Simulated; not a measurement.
**One shape, several levels: doublet [CH2F2]−**

Aim: a comparison of 6 runs (UB3LYP/6-31G*, U-wB97X/aug-cc-pVDZ, UHSE06/aug-cc-pVDZ, USVWN5/aug-cc-pVDZ, RPA@PBE/aug-cc-pVDZ, UCCSD(T)/aug-cc-pVDZ) of doublet [CH2F2]−. 

The calculation is run with an electronic-structure code.

### 1 The structure to begin with

The species is [CH2F2]− (5 atoms), meant as a doublet with charge -1. As SMILES of the parent species, `FCF`. Geometry: relaxed at PBE0-D4/def2-TZVP. That shape belongs to the parent species and isn't relaxed for this state.

Bond lengths: F1–C2 1.351 Å, C2–F3 1.351 Å, C2–H4 1.093 Å, C2–H5 1.094 Å. Angles: F1–C2–F3 108.6°, F1–C2–H4 108.8°, F1–C2–H5 108.8°, F3–C2–H4 108.8°, F3–C2–H5 108.8°, H4–C2–H5 113.0°.

### 2 A single-point energy at UB3LYP/6-31G(d) (Cartesian functions) (run 1)

Contents of molecule.yaml:

```yaml
basis:
  gaussian:
    orbitals: "6-31G*"
crystal:
  periodic: [false, false, false]
  atoms:
    - {symbol: F, position_ang: [-1.073300, 0.191200, 0.698300]}
    - {symbol: C, position_ang: [0.010100, -0.016900, -0.082300]}
    - {symbol: F, position_ang: [1.090500, -0.179200, 0.713200]}
    - {symbol: H, position_ang: [-0.142700, -0.932900, -0.659500]}
    - {symbol: H, position_ang: [0.165300, 0.864200, -0.711100]}
output: {orbitals: {seedname: orbitals}}
magnetization:
  spin_polarized: true
  initial_magnetization: 1
hamiltonian:
  xc: {name: B3LYP}
accuracy: high
total_charge: -1
```

On the command line:

```sh
$ dft run molecule.yaml --threads 1 --pin off --max-ram 3480MiB --events-out events.jsonl --progress --plain --runs-dir runs
```

What it wrote:

```text
Warning: RAYON_NUM_THREADS=1 ignored (pool sized by the plan → 1); use --threads N
Functional definition: B3LYP
  name "B3LYP"
  parameter a0 = 0.2
  parameter ax = 0.72
  parameter ac = 0.81
  exchange = (1 - a0 - ax)*slater_x + ax*b88_x + a0*exact_x
  correlation = (1 - ac)*vwn_rpa_c + ac*lyp_c
1029 factors; integrals over basis functions are off by at most 3.3e-9 eV
mean field evaluation 1: about -6494.9753 eV, gradient 2.5e1 eV
mean field evaluation 2: about -6494.6848 eV, gradient 2.9e1 eV
mean field evaluation 4: about -6497.1767 eV, gradient 1.1e0 eV
mean field evaluation 8: about -6497.3404 eV, gradient 2.2e-2 eV
mean field evaluation 16: about -6497.3404 eV, gradient 6.5e-5 eV
mean field -6497.34042141 eV, -238.7728564313 hartree, gradient 8.1e-8 eV, S^2 0.752683; 2 other end points of the search recorded, 0 dependent functions left out
reference -6497.34044838 eV, -238.7728574224 hartree; 14, 13 occupied and 35, 36 virtual orbitals, 1029 factors
Total energy: -6497.34044838 eV, -238.7728574224 hartree
```

Run time: 6.6 s. Hardware: 1 thread of Arm Neoverse V1, shared host; peak memory 0.17 GiB.

### 3 The energy at U-wB97X/aug-cc-pVDZ (run 2)

Contents of run.yaml:

```yaml
basis:
  gaussian:
    orbitals: aug-cc-pVDZ
crystal:
  periodic: [false, false, false]
  atoms:
    - {symbol: F, position_ang: [-1.073300, 0.191200, 0.698300]}
    - {symbol: C, position_ang: [0.010100, -0.016900, -0.082300]}
    - {symbol: F, position_ang: [1.090500, -0.179200, 0.713200]}
    - {symbol: H, position_ang: [-0.142700, -0.932900, -0.659500]}
    - {symbol: H, position_ang: [0.165300, 0.864200, -0.711100]}
total_charge: -1
magnetization:
  spin_polarized: true
  initial_magnetization: 1
hamiltonian:
  xc: {name: wB97X}
accuracy: high
output:
  orbitals: {seedname: orbitals}
```

On the command line:

```sh
$ dft run run.yaml --threads 1 --pin off --max-ram 3480MiB --events-out events.jsonl --progress --plain --runs-dir runs
```

What it wrote, shortened:

```text
Warning: RAYON_NUM_THREADS=1 ignored (pool sized by the plan → 1); use --threads N
Functional definition: wB97X
  name "wB97X"
[...]
      + exact_x_lr(omega)
[...]
      + integral(e_c_pw_opposite_spin*poly(b97_u_opposite, 1, cos1, cos2, cos3, cos4))
1767 factors; integrals over basis functions are off by at most 3.2e-9 eV
337 factors; integrals over basis functions are off by at most 2.4e-9 eV
[...]
mean field -6501.63515800 eV, -238.9306850898 hartree, gradient 6.8e-8 eV, S^2 0.750345; 6 other end points of the search recorded, 0 dependent functions left out
reference -6501.63516022 eV, -238.9306851713 hartree; 14, 13 occupied and 73, 74 virtual orbitals, 1767 factors
Total energy: -6501.63516022 eV, -238.9306851713 hartree
```

Run time: 96 s. Hardware: 1 thread of Arm Neoverse V1, shared host; peak memory 0.62 GiB.

Runs 3 to 5 aren't shown in full; the table further down has their settings and results.

### 4 A single-point energy at UCCSD(T)/aug-cc-pVDZ (run 6)

Contents of molecule.yaml:

```yaml
crystal:
  periodic: [false, false, false]
  atoms:
    - {symbol: F, position_ang: [-1.073300, 0.191200, 0.698300]}
    - {symbol: C, position_ang: [0.010100, -0.016900, -0.082300]}
    - {symbol: F, position_ang: [1.090500, -0.179200, 0.713200]}
    - {symbol: H, position_ang: [-0.142700, -0.932900, -0.659500]}
    - {symbol: H, position_ang: [0.165300, 0.864200, -0.711100]}
basis:
  gaussian: {orbitals: aug-cc-pVDZ}
total_charge: -1
magnetization: {spin_polarized: true, initial_magnetization: 1}
correlation: {method: ccsd_t, frozen_orbitals: {C: 1, F: 1, H: 0}}
accuracy: high
scf: {omitted_lower_state_checks: [cluster_reference, increment]}
```

On the command line:

```sh
$ dft run molecule.yaml --threads 1 --pin off --max-ram 3480MiB --events-out events.jsonl --progress --plain --runs-dir runs
```

What it wrote, shortened:

```text
Warning: RAYON_NUM_THREADS=1 ignored (pool sized by the plan → 1); use --threads N
Functional definition: HF
  name "HF"
[...]
1767 factors; integrals over basis functions are off by at most 3.2e-9 eV
[...]
mean field -6473.54061144 eV, -237.8982295470 hartree, gradient 1.0e-8 eV, S^2 0.750134; 6 other end points of the search recorded, 0 dependent functions left out
3 core orbitals not correlated: weight in the atoms' cores, before any rotation towards them, 1.000 or more for the frozen orbitals, at most 0.000 for the correlated occupied ones
reference -6473.54061144 eV, -237.8982295470 hartree; 11, 10 occupied and 73, 74 virtual orbitals, 1767 factors
second order -15.11407256 eV of doubles, -0.00000000 eV of singles
cycle   1  -15.15428595 eV  change   -1.2e-1 eV  update   9.0e-2
[...]
cycle  24  -15.58010601 eV  change   8.6e-11 eV  update   2.2e-9
perturbative correction -0.40237164 eV, -0.0147868852 hartree
WARN: these amplitudes may be one of several solutions (largest doubles amplitude 0.02, level shift 0.30 eV)
Total energy: -6489.52308910 eV, -238.4855747676 hartree
Checks for a lower state left out: cluster_reference, increment
```

It took 68 s on 1 thread of Arm Neoverse V1, shared host; peak memory 1 GiB.

### 5 All runs side by side

```csv
run,level,Cartesian functions,frozen core orbitals,energy (Eh),HOMO energy (eV),LUMO energy (eV),⟨S²⟩,wall time
1,UB3LYP/6-31G* (Cartesian functions),yes,–,-238.772857,8.07,10.86,0.753,6.6 s
2,U-wB97X/aug-cc-pVDZ,no,–,-238.930685,0.80,3.80,0.750,96 s
3,UHSE06/aug-cc-pVDZ,no,–,-238.749410,1.82,2.37,0.750,22 s
4,USVWN5/aug-cc-pVDZ,no,–,-237.359604,1.87,2.29,0.750,5.7 s
5,RPA@PBE/aug-cc-pVDZ,no,3,-238.716894,–,–,0.750,23 s
6,UCCSD(T)/aug-cc-pVDZ,no,3,-238.485575,–,–,0.750,68 s
```

### 6 Summary of results

```
                                          quantity          value
                               run 6: total energy  -238.48557 Eh
run 6: correlation energy (3 core orbitals frozen)     -587.3 mEh
                             run 6: (T) correction     -14.79 mEh
          run 6: ⟨S²⟩ of the reference determinant          0.750
                              run 6: T1 diagnostic          0.016
```

In words: Totals of different functionals can't be ranked against each other. In runs 1, 2, 3, 4 the HOMO lies above zero, so the outermost electron may be held by the basis alone. All runs together took 3.7 min, the longest 96 s.
